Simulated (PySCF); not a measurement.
Structure problem from calculated spectra and properties.

Elements present: C, H and S. Monoisotopic mass: 90.0503 u.

- Rotational structure: rotational constants A, B, C: 16.280, 1.312, 1.260 GHz [PBE0-D3(BJ)/def2-SVP]
- Dipole: 1.87 D [PBE0/pcSseg-1]
- 13C NMR: chemical shifts (computed TMS as zero) by class: 43.0 (1 C), 30.8 (1 C), 26.4 (1 C), 16.3 (1 C) ppm [GIAO PBE0/pcSseg-1]
- 1H NMR: chemical shifts (computed TMS as zero) by class: 2.13 (2 H), 1.45 (1 H), 1.24 (2 H), 1.12 (2 H), 1.00 (3 H) ppm [GIAO PBE0/pcSseg-1]
- NMR, other nuclei: isotropic shieldings of nuclei other than C and H, by class: 574 (1 S) ppm [GIAO PBE0/pcSseg-1]

The electronic properties come from PySCF, for the isolated species, density fitting. Levels stand in brackets. Isolated species at its PBE0-D3(BJ)/def2-SVP geometry (one conformer only). NMR values are class means; diastereotopic atoms form classes of their own.

Question: Which formula fits the mass and the elements?

Answer: C4H10S (calculated 90.0503). No other formula that holds each of these elements comes within 0.0003 u with a fitting electron parity and a possible valence count.

Question: Propose a structure and show how it fits.

Answer: Numbering: `[CH3:1][CH2:2][CH2:3][CH2:4][SH:5]`. Its formula, C4H10S, gives 0 degrees of unsaturation, so no ring and no π bond. 4 carbons fall into 4 classes; from least to most shielded: chain CH2 carbon [C3] (43.0 ppm), sp3 carbon bound to sulfur [C4] (30.8 ppm), chain CH2 carbon [C2] (26.4 ppm), methyl carbon [C1] (16.3 ppm). Hydrogen classes from least to most shielded: 2 H on an sp3 carbon bound to sulfur, C4 (2.13 ppm, a mean of values up to 0.6 ppm apart in this geometry), 1 H on a thiol sulfur, S5 (1.45 ppm), 2 H on a chain CH2 carbon, C3 (1.24 ppm), 2 H on a chain CH2 carbon, C2 (1.12 ppm), 3 H on a methyl carbon, C1 (1.00 ppm). The other shieldings belong to: 574 ppm, thiol sulfur [S5]. By its constants the optimised geometry is an asymmetric top. Structure: `CCCCS`. Computed isomers that give other values at the same levels: `CCSCC` (13C chemical shifts (computed TMS as zero) by class: 25.0 (2 C), 14.2 (2 C) ppm). The assignments are read from this structure; whether some other isomer fits the data as well wasn't checked.

Shape of the structure used: `[CH3:1][CH2:2][CH2:3][CH2:4][SH:5]`: C1–C2–C3–C4 180°, C2–C3–C4–S5 -177°, H–S5–C4–C3 -64°.

Wall times with 15 atoms in the input: PBE0/pcSseg-1 NMR shielding (2 runs), 14 s each; PBE0-D3(BJ)/def2-SVP geometry optimisation, 16 s. They ran on one thread (processor not recorded). This isn't a like-for-like benchmark.
